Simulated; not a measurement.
Input (PBE-QIDH/def2-TZVPD):

Input:
```yaml
crystal:
  periodic: [false, false, false]
  atoms:
    - {symbol: Cl, position_ang: [-0.00000000, -0.00000000, -0.47382943]}
    - {symbol: O, position_ang: [0.00000000, 0.00000000, 1.00688754]}
basis:
  gaussian:
    orbitals: def2-TZVPD
hamiltonian:
  xc: {name: PBE-QIDH}
total_charge: 1
magnetization: {spin_polarized: true, initial_magnetization: 2}
correlation: {electrons: outside_noble_gas}
```

End of the output:

```
Functional definition: PBE-QIDH
integrals: 0.04 GiB planned
524 factors; integrals over basis functions are off by at most 7.8e-4 eV
mean field: 0.25 GiB planned
mean field evaluation 1: about -14536.2339 eV, gradient 4.4e1 eV
mean field evaluation 2: about -14536.4042 eV, gradient 4.4e1 eV
mean field evaluation 4: about -14543.6375 eV, gradient 3.9e0 eV
mean field evaluation 8: about -14543.8780 eV, gradient 5.2e-1 eV
mean field evaluation 16: about -14543.8878 eV, gradient 7.0e-4 eV
mean field -14543.88778985 eV, -534.4780180757 hartree, gradient 5.6e-6 eV, S^2 2.035816; 0 other end points of the search recorded, 0 dependent functions left out
6 core orbitals not correlated
reference -14543.88779620 eV, -534.4780183091 hartree; 7, 5 occupied and 73, 75 virtual orbitals, 524 factors
second order -11.87796185 eV of doubles, -0.00000000 eV of singles
Total energy: -14547.84711682 eV, -534.6235206580 hartree
```
